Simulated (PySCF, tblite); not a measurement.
Isomers of C5H8Cl (doublet state), one GFN2-xTB conformer each. Single-point energies are computed at B3LYP/pcH-1 (PySCF, gas phase, no added dispersion term), electronic only. GFN2-xTB treats the open shell by occupation alone, and not every SCF solution was tested for stability.

```tsv
SMILES	GFN2-xTB relative energy (kcal/mol)
CC(C)/[C]=C\Cl	16.8
C[C]1CC(Cl)C1	3.0
[CH2][C@@H]1CC[C@@H]1Cl	9.8
[CH2]/C(C)=C/CCl	0.0
```

Conformers: `[CH3:1][CH:2]([CH3:3])/[C:4]=[CH:5]\[Cl:6]` (doublet state) with C1–C2–C4–C5 -62°; `[CH2:1][C@@H:2]1[CH2:3][CH2:4][C@@H:5]1[Cl:6]` (doublet state) with H–C1–C2–C3 35° and -153°, C1–C2–C3–C4 -105°, C2–C3–C4–C5 -13°, C3–C4–C5–Cl6 133°, C1–C2–C5–C4 104°; `[CH2:1]/[C:2]([CH3:3])=[CH:4]/[CH2:5][Cl:6]` (doublet state) with H–C1–C2–C3 180° and 0°, C2–C4–C5–Cl6 -83°.

Problem. What does B3LYP/pcH-1 give for the same structures?

Solution. 
```tsv
SMILES	B3LYP/pcH-1 E (Eh)	B3LYP/pcH-1 (kcal/mol)	GFN2-xTB (kcal/mol)	point group
[CH2]/C(C)=C/CCl	-655.51686	0.0	0.0	C1
C[C]1CC(Cl)C1	-655.48865	17.7	3.0	–
CC(C)/[C]=C\Cl	-655.47886	23.8	16.8	Cs
[CH2][C@@H]1CC[C@@H]1Cl	-655.47854	24.0	9.8	C1
```

Both levels put the same isomer lowest; measured from each level's own lowest isomer, the values differ by up to 14.7 kcal/mol (C[C]1CC(Cl)C1: 3.0 against 17.7). As drawn, the highest has a four-membered ring, which the lowest lacks. Neighbours under 5.0 kcal/mol apart (CC(C)/[C]=C\Cl and [CH2][C@@H]1CC[C@@H]1Cl) can change places with a better method, another conformer or zero-point energy.

Problem. What happens when harmonic zero-point energies from GFN2-xTB frequencies are added?

Solution. 
```json
{"SMILES": "[CH2]/C(C)=C/CCl", "ZPE (kcal/mol)": "70.1", "electronic (kcal/mol)": "0.0", "with ZPE (kcal/mol)": "0.0"}
{"SMILES": "C[C]1CC(Cl)C1", "ZPE (kcal/mol)": "70.6", "electronic (kcal/mol)": "17.7", "with ZPE (kcal/mol)": "18.2"}
{"SMILES": "CC(C)/[C]=C\\Cl", "ZPE (kcal/mol)": "70.3", "electronic (kcal/mol)": "23.8", "with ZPE (kcal/mol)": "24.0"}
{"SMILES": "[CH2][C@@H]1CC[C@@H]1Cl", "ZPE (kcal/mol)": "70.8", "electronic (kcal/mol)": "24.0", "with ZPE (kcal/mol)": "24.7"}
```

The zero-point energies span 0.7 kcal/mol. The order is unchanged.

Wall times with 14 atoms in the input: PySCF (4 runs), 39 to 53 s each. They ran on one thread of Arm Neoverse V2 or Intel Xeon Platinum 8581C. Each time covers all that its run computed. The hosts were shared with other jobs.
